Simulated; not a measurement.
## Molecular dynamics of BH4NO

Input file:

```yaml
crystal:
  periodic: [false, false, false]
  atoms:
    - { symbol: B, position_ang: [0.058173, 0.068879, -0.003912] }
    - { symbol: O, position_ang: [-0.011799, -0.513593, 1.228561] }
    - { symbol: H, position_ang: [-0.86285, -0.424227, 1.645099] }
    - { symbol: "N", position_ang: [1.254985, 0.004472, -0.712987] }
    - { symbol: H, position_ang: [2.071489, -0.45152, -0.356332] }
    - { symbol: H, position_ang: [1.375064, 0.408897, -1.617413] }
    - { symbol: H, position_ang: [-0.880162, 0.625692, -0.475916] }
basis:
  gaussian: { orbitals: def2-mTZVP }
hamiltonian:
  xc: { name: BHLYP }
  dispersion: d4
md:
  timestep: 1.0
  n_steps: 166
  ensemble: nve
  temperature: 1000.0
  initial_velocities: maxwell_boltzmann
  seed: 235105
  masses: [{ species: H, mass: 2.014 }]
```

Command:

```bash
$ dft run input.yaml --threads 1 --pin off --max-ram 2048MiB --backend cpu --events-out ev --progress --plain --runs-dir out
```

It starts from a relaxed structure.

Output, in part (step lines, the closing report, with atoms numbered from 0):

```
md step     0: t =     0.00 fs  T =  1000.0 K  F+E_penalty+E_count = -4280.34830521 eV  E_kin = 0.646300 eV  conserved = -4279.70200521 eV  (23 SCF iters)
[... lines left out ...]
Total energy: -4279.95183553 eV, -157.2853289001 hartree
Atom 0 at     0.096917     0.056565     0.039657 Å, force     1.563747    -0.350835    -1.148236 eV/Å
Atom 1 at    -0.042706    -0.494851     1.266293 Å, force    -2.226782    -0.630910     1.039400 eV/Å
Atom 2 at    -1.010106    -0.571426     1.562400 Å, force     2.740123     0.394093    -0.823819 eV/Å
Atom 3 at     1.284742    -0.000683    -0.774232 Å, force    -2.977431    -0.631682     3.295970 eV/Å
Atom 4 at     2.088691    -0.436308    -0.420755 Å, force     1.259640    -0.121858    -0.378313 eV/Å
Atom 5 at     1.227236     0.534763    -1.576714 Å, force     0.876734     0.664925    -1.574106 eV/Å
Atom 6 at    -0.771666     0.584875    -0.477137 Å, force    -1.236031     0.676268    -0.410896 eV/Å
Dipole moment:    -0.092033     0.044848    -0.091007 e Å
```

The steps, from the saved trajectory:

| time (fs) | T (K) | potential energy less start (eV) | conserved less start (meV/atom) |
| --- | --- | --- | --- |
| 0.0 | 1000 | 0.000 | 0.00 |
| 5.0 | 675 | 0.213 | 0.47 |
| 10.0 | 360 | 0.428 | 2.02 |
| 15.0 | 404 | 0.401 | 2.36 |
| 20.0 | 244 | 0.506 | 2.46 |
| 25.0 | 446 | 0.371 | 1.82 |
| 30.0 | 434 | 0.377 | 1.61 |
| 35.0 | 452 | 0.364 | 1.43 |
| 40.0 | 520 | 0.322 | 1.75 |
| 45.0 | 727 | 0.184 | 1.16 |
| 50.0 | 662 | 0.224 | 0.78 |
| 55.0 | 593 | 0.273 | 1.36 |
| 60.0 | 369 | 0.423 | 2.17 |
| 65.0 | 230 | 0.515 | 2.48 |
| 70.0 | 405 | 0.399 | 2.05 |
| 75.0 | 503 | 0.332 | 1.51 |
| 80.0 | 614 | 0.253 | 0.58 |
| 85.0 | 500 | 0.334 | 1.46 |
| 90.0 | 706 | 0.202 | 1.72 |
| 95.0 | 532 | 0.313 | 1.52 |
| 100.0 | 533 | 0.312 | 1.46 |
| 105.0 | 484 | 0.345 | 1.69 |
| 110.0 | 247 | 0.502 | 2.16 |
| 115.0 | 372 | 0.422 | 2.31 |
| 120.0 | 436 | 0.378 | 2.01 |
| 125.0 | 632 | 0.240 | 0.37 |
| 130.0 | 608 | 0.258 | 0.71 |
| 135.0 | 702 | 0.201 | 1.26 |
| 140.0 | 437 | 0.377 | 1.82 |
| 145.0 | 506 | 0.334 | 2.03 |
| 150.0 | 503 | 0.334 | 1.82 |
| 155.0 | 228 | 0.513 | 1.98 |
| 160.0 | 556 | 0.297 | 1.34 |
| 165.0 | 465 | 0.358 | 1.71 |

The run went to its last step. The conserved energy stayed within 2.9 meV per atom of its start (net change 2 meV per atom), so the integration is sound. The temperature averaged 0.50 of the 1000 K drawn at the start: a run that starts near a minimum puts about half its kinetic energy into the potential. A run of 0.17 ps of so small a system gives no equilibrium averages.

The same pairs are bonded in the first frame and the last. Pairs count as bonded within 1.25 times the sum of covalent radii (0.12 Å more for H–H).

Last frame:

```xyz
7
Properties=species:S:1:pos:R:3
B 0.097 0.057 0.040
O -0.043 -0.495 1.266
H -1.010 -0.571 1.562
N 1.285 -0.001 -0.774
H 2.089 -0.436 -0.421
H 1.227 0.535 -1.577
H -0.772 0.585 -0.477
```

Run time: 5.2 min on 1 thread of Arm Neoverse V1 (shared host), peak memory 0.12 GiB.
